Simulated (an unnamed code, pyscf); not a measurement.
O=SiH–OH -> HO–Si:–OH [singlet], a hydrogen shift on the singlet surface: H–Si broken, H–O formed. PySCF, gas phase, ωB97X-D3(BJ)/def2-SVP geometries. Wave-function energies: unnamed code, frozen core, RHF or UHF references. In kcal/mol, from the reactant's lowest minimum found.

| level | barrier | reaction energy |
|---|---|---|
| r²SCAN/def2-TZVP | 52.12 | -4.41 |
| B3LYP-D3(BJ)/def2-TZVP | 54.08 | -7.22 |
| CCSD(T)/cc-pV(D+d)Z | 57.63 | -8.00 |
| CCSDT(Q)/cc-pV(D+d)Z | 56.94 | -7.67 |
| CCSD(T)/cc-pV(T+d)Z | 54.96 | -8.10 |
| CCSD(T)/cc-pV(Q+d)Z | 54.94 | -7.81 |

In cc-pV(D+d)Z, going from CCSD(T) to CCSDT(Q) shifts the barrier by -0.69 and the reaction energy by +0.34 kcal/mol. With HF in the quadruple-zeta basis and the correlation energy extrapolated as X⁻³ from X = 3, 4, CCSD(T) gives 54.97 and -7.61; adding the double-zeta shift gives ΔE‡ = 54.28 and ΔE = -7.28 kcal/mol, without core correlation, relativity or geometry relaxation at these levels. A lower saddle leads only back to the same molecule: the hydroxyl hydrogen moves to the other oxygen, which swaps the roles of the two oxygens (barrier +43.24 kcal/mol at ωB97M-D3(BJ)/def2-TZVP, against +55.09 kcal/mol here). One saddle was located; it need not be the lowest between these sides.
